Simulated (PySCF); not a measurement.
Spectrum to structure. Computed with TDDFT CAM-B3LYP/def2-SVPD, vertical, gas phase, core orbitals frozen in the response (PySCF 2.14.0, density-fitted response routines). Geometries: GFN2-xTB, one conformer each.

| state | E (eV) | f | main configurations (H = HOMO, L = LUMO) |
| --- | --- | --- | --- |
| S1 | 6.32 | 0.020 | H→L (90%) |
| S2 | 6.65 | 0.0002 | H→L+2 (94%) |
| S3 | 6.95 | 0.0076 | H→L+1 (90%) |
| S4 | 7.03 | 0.328 | H→L+3 (96%) |
| S5 | 7.70 | 0.0031 | H→L+4 (66%), H→L+6 (19%) |
| S6 | 8.01 | 0.024 | H→L+5 (97%) |
| S7 | 8.22 | 0.018 | H→L+6 (65%), H→L+4 (23%) |
| S8 | 8.44 | 0.031 | H→L+7 (85%), H→L+6 (9%) |

Triplets computed (Tamm–Dancoff): 4.42, 6.22, 6.51 eV.

Orbital energies (eV): HOMO-3 -11.67, HOMO-2 -11.11, HOMO-1 -10.87, HOMO -7.74, LUMO 1.45, LUMO+1 1.87, LUMO+2 2.04.

**Question.** Which structure fits? All have the formula C4H8O.
A. `C=CCOC`
B. `C(/C)=C\OC`
C. `CC(C)C=O`
D. `COC1CC1`

**Answer.** B. Its S1 lies at 6.32 eV; the nearest of the others has S1 at 6.71 eV. S1 is HOMO→LUMO (90%). Löwdin shares by element: HOMO carbon 62% or more, oxygen 25%; LUMO carbon 37% or more, hydrogen 19% or more (atoms not listed hold the other 44%). At the same level the other candidates give, for their lowest levels:
- `CC(C)C=O`: 4.30 eV (f 0.000); 7.40 eV (f 0.009); 7.93 eV (f 0.052); 8.16 eV (f 0.004); 8.19 eV (f 0.047); T1 3.70 eV; HOMO -8.86, LUMO 0.46 eV
- `COC1CC1`: 7.17 eV (f 0.013); 7.71 eV (f 0.012); 7.87 eV (f 0.020); 8.08 eV (f 0.014); 8.21 eV (f 0.008); T1 7.03 eV; HOMO -8.67, LUMO 1.51 eV
- `C=CCOC`: 6.71 eV (f 0.003); 7.45 eV (f 0.125); 7.56 eV (f 0.163); 7.71 eV (f 0.117); 8.18 eV (f 0.023); T1 4.50 eV; HOMO -8.98, LUMO 1.12 eV

The values belong to the conformer `[CH3:1]/[CH:2]=[CH:3]/[O:4][CH3:5]`: C2–C3–O4–C5 0°.

Timing: 4 timed runs behind this (TDDFT CAM-B3LYP/def2-SVPD; inputs of 13 atoms) took 14 to 22 s of wall time each, on one thread (processor not recorded).
